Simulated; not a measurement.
Redistribution: C2H8N2 + CH2O2 → C2H7NO + CH3NO

Species: C2H8N2 (ethylenediamine) `NCCN`, singlet; CH2O2 (formic acid) `O=CO`, singlet; C2H7NO (ethanolamine) `NCCO`, singlet; CH3NO (formamide) `NC=O`, singlet. The partners trade NH2 for OH; both sit on C, so the bond types are kept.

Shapes, held fixed at every level: PBE0-D4/def2-TZVP. Flexible molecules stand in one conformer, not always the lowest. Programs: an electronic-structure code. The zero-point and thermal change to 298 K, harmonic and unscaled (PBE0-D4/def2-TZVP), is -1.4 kJ/mol.

```csv
level,kind,ΔH(298 K) (kJ/mol),less CCSD(T)/CBS estimate,core time (sum over the molecules)
HF/def2-TZVPP,Hartree–Fock,-3.3,-5.5,–
PBE-D4/def2-TZVPP,GGA,-0.5,-2.7,25 s
r2SCAN-D4/def2-TZVPP,meta-GGA,-2.0,-4.2,37 s
B3LYP-D4/def2-TZVPP,global hybrid,-3.3,-5.5,42 s
BHLYP-D4/def2-TZVPP,global hybrid,-4.0,-6.2,30 s
wB97M-V/def2-TZVPP,range-separated hybrid,+0.7,-1.5,81 s
CCSD(T)/CBS estimate,coupled cluster or CI,+2.2,0.0,10 min
```

The highest level, CCSD(T)/CBS estimate, gives ΔH(298 K) = +2.2 kJ/mol; the levels span -4.0 to +2.2. That is about zero within the method's error. They disagree on the sign: 2 of 7 are positive. The column of differences is taken from that level and isn't an error. No measured value is set beside it here. The CBS estimate extrapolates MP2 from def2-TZVPP and def2-QZVPP and adds CCSD(T) − MP2 in the triple-zeta set, cores frozen. Core time is wall time times threads, on shared x86 and Arm servers, and rough.

Cost: 28 of the runs behind this (inputs of 5 to 12 atoms) needed 0.35 s to 4.9 min of wall time each (median 4 s), on 2 to 4 threads of various AMD EPYC and Arm Neoverse processors (where recorded), plus one NVIDIA H100 GPU for one of the runs. Some hosts and some GPUs were shared with other jobs. The program was a development build.
